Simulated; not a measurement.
The input, for the program:

```yaml
crystal:
  periodic: [false, false, false]
  atoms:
    - {symbol: B, position_ang: [0.000000, 0.000000, 4.119560]}
    - {symbol: Be, position_ang: [0.000000, 0.000000, -1.387440]}
    - {symbol: H, position_ang: [0.000000, 0.000000, -2.732119]}
basis:
  gaussian: {orbitals: def2-SVPD}
magnetization: {spin_polarized: false, initial_magnetization: 4}
hamiltonian: {pseudopotentials: {relativity: scalar}}
correlation: {method: mp2, electrons: outside_noble_gas}
output: {forces: true}
```

```sh
$ dft run in.yaml --threads 1 --pin off --events-out ev --progress --plain --max-ram 2393MiB
```

Task: What does the program do with this input?

Result: Converged. The settings were drawn as a stress test.
```
432 factors; integrals over basis functions are off by at most 4.2e-4 eV
mean field evaluation 1: about -1074.3381 eV, gradient 1.1e1 eV
mean field evaluation 2: about -1074.3593 eV, gradient 1.1e1 eV
mean field evaluation 4: about -1076.5401 eV, gradient 3.4e0 eV
mean field evaluation 8: about -1076.7872 eV, gradient 2.7e-1 eV
mean field evaluation 16: about -1076.7894 eV, gradient 3.9e-1 eV
mean field evaluation 32: about -1076.8063 eV, gradient 5.3e-4 eV
mean field evaluation 64: about -1076.8063 eV, gradient 1.7e-2 eV
mean field -1076.80629730 eV, -39.5719015403 hartree, gradient 1.7e-6 eV, S^2 6.000000; 7 other end points of the search recorded, 0 dependent functions left out
mean field evaluation 96: about -1076.7971 eV, gradient 2.5e-4 eV
mean field evaluation 128: about -1076.8126 eV, gradient 1.9e-1 eV
2 core orbitals not correlated: weight in the atoms' cores, before any rotation towards them, 1.000 or more for the frozen orbitals, at most 0.000 for the correlated occupied ones
reference -1076.80629730 eV, -39.5719015403 hartree; 5, 1 occupied and 33, 37 virtual orbitals, 432 factors
second order -0.93411418 eV of doubles, -0.00297773 eV of singles
the calculation of the forces begins
Total energy: -1077.74338922 eV, -39.6063390330 hartree
Relativity: scalar
Atom 0 at     0.000000     0.000000     4.119560 Å, force     0.000000     0.000000    -0.013162 eV/Å
Atom 1 at     0.000000     0.000000    -1.387440 Å, force    -0.000000    -0.000000    -0.045695 eV/Å
Atom 2 at     0.000000     0.000000    -2.732119 Å, force    -0.000000     0.000000     0.058857 eV/Å
Dipole moment:    -0.000000    -0.000000     0.047403 e Å
```

The MP2/def2-SVPD run behind this (3 atoms in its input) took 0.81 s of wall time on one thread of Intel Xeon at 2.6 GHz. The host was shared, so the time is rough. The program was a development build.
